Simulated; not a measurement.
Input file:

```yaml
crystal:
  periodic: [false, false, false]
  atoms:
    - {symbol: Ge, position_ang: [0.000000, 0.000000, 1.545900]}
    - {symbol: O, position_ang: [0.000000, 0.000000, -0.127100]}
    - {symbol: O, position_ang: [0.000000, 0.000000, -1.418800]}
basis:
  gaussian: {orbitals: def2-SVP}
magnetization: {spin_polarized: false, initial_magnetization: 2}
correlation: {method: mp2, frozen_orbitals: {Ge: 9}}
```

```sh
$ dft run in.yaml --threads 1 --pin off --events-out ev --progress --plain --max-ram 2393MiB
```

Task: What does the program do with this input?

Result: Refused. The input was made wrong on purpose (wrong frozen-orbital counts), so the run isn't a sound calculation of what was asked.
```
Error: "frozen_orbitals" has no count for O
```

Cost: the MP2/def2-SVP run behind this (3 atoms in its input) lasted 0.03 s of wall time on one thread of Arm Neoverse V2. The host was shared, and the program was a development build.
